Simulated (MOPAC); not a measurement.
**C2ClF3 (chlorotrifluoroethylene): MNDOD (COSMO methanol)**

What is the adiabatic ionisation energy of C2ClF3 (chlorotrifluoroethylene) at MNDOD (COSMO methanol)? 

Program for the calculation: MOPAC 23.2.5.

5 further runs of the same task are left out: 3 that didn't finish, 2 set aside as unsound or not needed.

### Step 1. Starting point

C2ClF3: 6 atoms, total charge 0, spin state singlet. As SMILES, `FC(F)=C(F)Cl`. Geometry: relaxed at GFN2-xTB. The run starts from this shape.

Bond lengths: F1–C2 1.321 Å, C2–F3 1.321 Å, C2–C4 1.332 Å, C4–F5 1.334 Å, C4–Cl6 1.708 Å. Angles: F1–C2–F3 111.5°, F1–C2–C4 124.9°, F3–C2–C4 123.6°, C2–C4–F5 120.5°, C2–C4–Cl6 124.2°, F5–C4–Cl6 115.3°.

### Step 2. A structure relaxation at MNDOD (COSMO methanol)

Contents of c2clf3.mop:

```
MNDOD GNORM=1 CYCLES=200 EPS=32.6 EF AUX(PRECISION=6) THREADS=1
optimise of C2ClF3
FC(F)=C(F)Cl
F 0.753500 1 -1.669170 1 0.131800 1
C -0.077040 1 -0.646760 1 0.235640 1
F -1.177330 1 -0.979550 1 0.887500 1
C 0.151140 1 0.571920 1 -0.249990 1
F 1.284840 1 0.841200 1 -0.899610 1
Cl -0.935120 1 1.882370 1 -0.105330 1
```

Launch:

```console
$ mopac c2clf3.mop
```

c2clf3.out, cut to the lines that bear on the results:

```text
MOPAC v23.2.5
MNDOD CALCULATION RESULTS
[...]
 *  GNORM      - EXIT WHEN GRADIENT NORM DROPS BELOW 1.000
[...]
           Empirical Formula: C2 F3 Cl  =     6 atoms
      MOLECULAR POINT GROUP   :   Cs
[...]
 CYCLE:     1 TIME:   0.012 TIME LEFT:  2.00D  GRAD.:   106.047 HEAT: -131.8997
[...]
 CYCLE:    11 TIME:   0.008 TIME LEFT:  2.00D  GRAD.:     0.401 HEAT: -134.7183
[...]
     SCF FIELD WAS ACHIEVED
[...]
          FINAL HEAT OF FORMATION =       -134.71832 KCAL/MOL =    -563.66144 KJ/MOL
          VAN DER WAALS AREA      =        114.68 SQUARE ANGSTROMS
          DIELECTRIC ENERGY       =         -0.13659 EV
          COSMO AREA              =        114.68 SQUARE ANGSTROMS
          COSMO VOLUME            =        100.20 CUBIC ANGSTROMS
          GRADIENT NORM           =          0.40129          =       0.16383 PER ATOM
          IONIZATION POTENTIAL    =         10.073928 EV
          HOMO LUMO ENERGIES (EV) =        -10.074 -0.739
          NO. OF FILLED LEVELS    =         18
          MOLECULAR WEIGHT        =        116.4702         POINT GROUP:  Cs
[...]
                             CARTESIAN COORDINATES
   1    F        0.739392312    -1.708665584     0.149565767
   2    C       -0.081120133    -0.678393643     0.248207931
   3    F       -1.177587580    -1.020581280     0.900742293
   4    C        0.166900538     0.577011024    -0.258721071
   5    F        1.268252320     0.901529844    -0.909206193
   6   Cl       -0.919259973     1.912604162    -0.123237501
           Empirical Formula: C2 F3 Cl  =     6 atoms
      MOLECULAR POINT GROUP   :   Cs
[...]
              NET ATOMIC CHARGES AND DIPOLE CONTRIBUTIONS
  ATOM NO.   TYPE          CHARGE      No. of ELECS.   s-Pop       p-Pop       d-Pop
    1          F          -0.161996        7.1620     1.87774     5.28426
    2          C           0.348047        3.6520     1.11410     2.53786
    3          F          -0.158700        7.1587     1.87620     5.28250
    4          C           0.093281        3.9067     1.17652     2.73020
    5          F          -0.141772        7.1418     1.86839     5.27338
    6         Cl           0.021141        6.9789     1.94097     4.98340     0.05449
 DIPOLE           X         Y         Z       TOTAL
 POINT-CHG.    -0.695     0.812     0.103     1.074
 HYBRID         0.193    -0.232    -0.026     0.303
 SUM           -0.502     0.581     0.077     0.772
[...]
 * JOB ENDED NORMALLY *
[...]
```

Run time: 0.16 s. Hardware: 1 thread of AMD EPYC 7R43 (Zen 3), shared host.

The path in brief:

```tsv
step	energy from the first frame kept (eV)	largest force (eV/Å)
0	0.0000	3.2565
1	-0.0362	2.3388
2	-0.0947	0.9627
3	-0.1025	1.1104
4	-0.1131	0.5866
5	-0.1184	0.3738
6	-0.1204	0.3403
7	-0.1214	0.1913
8	-0.1220	0.0997
9	-0.1222	0.0285
10	-0.1222	0.0097
```

After the run. Bond lengths: F1–C2 1.321 Å, C2–F3 1.321 Å, C2–C4 1.376 Å, C4–F5 1.320 Å, C4–Cl6 1.727 Å. Angles: F1–C2–F3 110.5°, F1–C2–C4 124.9°, F3–C2–C4 124.6°, C2–C4–F5 123.8°, C2–C4–Cl6 124.3°, F5–C4–Cl6 111.9°.

### Step 3. The doublet cation at the same level

Contents of input.mop:

```
EF CYCLES=200 GNORM=1 EPS=32.6 CHARGE=1 MNDOD AUX(PRECISION=6) T=10M THREADS=1


F 0.753500 1 -1.669170 1 0.131800 1
C -0.077040 1 -0.646760 1 0.235640 1
F -1.177330 1 -0.979550 1 0.887500 1
C 0.151140 1 0.571920 1 -0.249990 1
F 1.284840 1 0.841200 1 -0.899610 1
Cl -0.935120 1 1.882370 1 -0.105330 1
```

Launch:

```console
$ mopac input.mop
```

input.out:

```text
MOPAC v23.2.5
MNDOD CALCULATION RESULTS
[...]
 *  GNORM      - EXIT WHEN GRADIENT NORM DROPS BELOW 1.000
[...]
           Empirical Formula: C2 F3 Cl  =     6 atoms
      MOLECULAR POINT GROUP   :   Cs
[...]
 CYCLE:     1 TIME:   0.020 TIME LEFT: 10.00M  GRAD.:   288.554 HEAT:  40.17280
[...]
 CYCLE:    12 TIME:   0.012 TIME LEFT: 10.00M  GRAD.:     0.894 HEAT:  27.69647
[...]
     SCF FIELD WAS ACHIEVED
[...]
          FINAL HEAT OF FORMATION =         27.69646 KCAL/MOL =     115.88200 KJ/MOL
          VAN DER WAALS AREA      =        114.46 SQUARE ANGSTROMS
          DIELECTRIC ENERGY       =         -2.94021 EV
          COSMO AREA              =        114.46 SQUARE ANGSTROMS
          COSMO VOLUME            =         99.97 CUBIC ANGSTROMS
          GRADIENT NORM           =          0.89360          =       0.36481 PER ATOM
          IONIZATION POTENTIAL    =         11.448365 EV
          ALPHA SOMO LUMO (EV)    =        -11.448 -3.121
          BETA  SOMO LUMO (EV)    =        -12.821 -4.013
          NO. OF ALPHA ELECTRONS  =         18
          NO. OF BETA  ELECTRONS  =         17
          MOLECULAR WEIGHT        =        116.4702         POINT GROUP:  Cs
[...]
                             CARTESIAN COORDINATES
   1    F        0.743484445    -1.698299680     0.143428608
   2    C       -0.088903828    -0.708389980     0.261889945
   3    F       -1.174759208    -1.027392405     0.902050265
   4    C        0.155647346     0.629425470    -0.269375739
   5    F        1.264287628     0.885116270    -0.901437726
   6   Cl       -0.910343241     1.908968710    -0.127151236
           Empirical Formula: C2 F3 Cl  =     6 atoms
      MOLECULAR POINT GROUP   :   Cs
[...]
              NET ATOMIC CHARGES AND DIPOLE CONTRIBUTIONS
  ATOM NO.   TYPE          CHARGE      No. of ELECS.   s-Pop       p-Pop       d-Pop
    1          F          -0.079078        7.0791     1.87348     5.20560
    2          C           0.527816        3.4722     1.13912     2.33306
    3          F          -0.080248        7.0802     1.87268     5.20757
    4          C           0.303975        3.6960     1.21467     2.48136
    5          F          -0.063776        7.0638     1.86677     5.19700
    6         Cl           0.391311        6.6087     1.94174     4.61068     0.05627
 DIPOLE           X         Y         Z       TOTAL
 POINT-CHG.    -1.281     2.171    -0.018     2.521
 HYBRID         0.173    -0.210    -0.021     0.273
 SUM           -1.108     1.961    -0.038     2.252
[...]
                    (S**2)  =    0.755749
[...]
 * JOB ENDED NORMALLY *
[...]
```

Run time: 0.22 s. Hardware: 1 thread of AMD EPYC 7R43 (Zen 3), shared host.

The path in brief:

```tsv
step	energy from the first frame kept (eV)	largest force (eV/Å)
0	0.0000	8.6662
1	-0.4423	2.5906
2	-0.5000	1.2093
3	-0.5085	1.7897
4	-0.5290	0.9355
5	-0.5368	0.2476
6	-0.5369	0.2467
7	-0.5383	0.2117
8	-0.5399	0.0542
9	-0.5408	0.0276
10	-0.5409	0.0263
11	-0.5410	0.0207
```

After the run. Bond lengths: F1–C2 1.299 Å, C2–F3 1.300 Å, C2–C4 1.460 Å, C4–F5 1.302 Å, C4–Cl6 1.671 Å. Angles: F1–C2–F3 113.1°, F1–C2–C4 123.9°, F3–C2–C4 122.9°, C2–C4–F5 120.0°, C2–C4–Cl6 124.3°, F5–C4–Cl6 115.7°.

### Step 4. Outcome

At MNDOD (COSMO methanol):

| quantity | value |
| --- | --- |
| singlet C2ClF3: dipole moment | 0.77 D |
| singlet C2ClF3: HOMO energy | -10.07 eV |
| singlet C2ClF3: LUMO energy | -0.74 eV |
| singlet C2ClF3: HOMO–LUMO gap | 9.33 eV |
| singlet C2ClF3: heat of formation | -134.7 kcal/mol |
| doublet cation: HOMO energy (over α and β) | -11.45 eV |
| doublet cation: LUMO energy (over α and β) | -4.01 eV |
| doublet cation: heat of formation | 27.7 kcal/mol |
| doublet cation: ⟨S²⟩ | 0.756 |
| adiabatic ionisation energy (to the doublet cation, no zero-point term) | 7.043 eV |

In words: The adiabatic ionisation energy (to the doublet cation, no zero-point term) is 7.04 eV (162 kcal/mol). The optimisation (singlet C2ClF3) took 10 steps and changed the energy by -0.122 eV. The optimisation (doublet cation) took 11 steps and changed the energy by -0.541 eV.
